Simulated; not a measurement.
Input (CCSD(T)/cc-pwCVTZ): A basis named .json is the Basis Set Exchange file of that set.

Input:
```yaml
crystal:
  periodic: [false, false, false]
  atoms:
    - {symbol: C, position_ang: [0.01271391, 0.96429296, 0.09450453]}
    - {symbol: C, position_ang: [0.74968012, -0.36903942, 0.02506042]}
    - {symbol: C, position_ang: [-0.75912986, -0.34917026, 0.02530572]}
    - {symbol: H, position_ang: [0.01871361, 1.43221813, -0.90372881]}
    - {symbol: H, position_ang: [1.21151338, -0.75423325, -0.89420606]}
    - {symbol: H, position_ang: [1.27979107, -0.73318520, 0.91105030]}
    - {symbol: H, position_ang: [-1.29835796, -0.69923418, 0.91146945]}
    - {symbol: H, position_ang: [-1.23124509, -0.72206515, -0.89380892]}
basis:
  gaussian:
    orbitals: cc-pwCVTZ.json
total_charge: -1
magnetization: {spin_polarized: false}
correlation: {method: ccsd_t, electrons: outside_noble_gas}
```

Output:

```
WARN dft: RAYON_NUM_THREADS=4 ignored (pool sized by the plan → 4); use --threads N
Functional definition: HF
integrals: 0.81 GiB planned
1143 factors; integrals over basis functions are off by at most 1.1e-3 eV
mean field: 0.64 GiB planned
mean field evaluation 1: about -3166.0020 eV, gradient 2.2e1 eV
mean field evaluation 2: about -3166.0011 eV, gradient 2.2e1 eV
mean field evaluation 4: about -3167.5817 eV, gradient 3.5e0 eV
mean field evaluation 8: about -3167.6236 eV, gradient 1.1e-3 eV
mean field evaluation 16: about -3167.6204 eV, gradient 5.0e-1 eV
mean field -3167.62356485 eV, -116.4080189160 hartree, gradient 6.7e-6 eV, S^2 0.000000; 0 other end points of the search recorded, 0 dependent functions left out
3 core orbitals not correlated
reference -3167.62356485 eV, -116.4080189160 hartree; 9, 9 occupied and 187, 187 virtual orbitals, 1143 factors
second order -14.59698738 eV of doubles, -0.00000000 eV of singles
coupled cluster: 1.66 GiB planned
cycle   1  -14.80828779 eV  change   -2.1e-1 eV  update   7.7e-2
cycle   2  -15.18253288 eV  change   -3.7e-1 eV  update   2.1e-2
cycle   3  -15.23701918 eV  change   -5.4e-2 eV  update   9.5e-3
cycle   4  -15.23470674 eV  change    2.3e-3 eV  update   2.7e-3
cycle   5  -15.23537914 eV  change   -6.7e-4 eV  update   1.8e-3
cycle   6  -15.23546123 eV  change   -8.2e-5 eV  update   8.1e-4
cycle   7  -15.23512591 eV  change    3.4e-4 eV  update   3.2e-4
cycle   8  -15.23513232 eV  change   -6.4e-6 eV  update   1.2e-4
cycle   9  -15.23513382 eV  change   -1.5e-6 eV  update   4.0e-5
cycle  10  -15.23511630 eV  change    1.8e-5 eV  update   1.8e-5
perturbative correction -0.69562277 eV, -0.0255636651 hartree
Total energy: -3183.55430392 eV, -116.9934627785 hartree
```
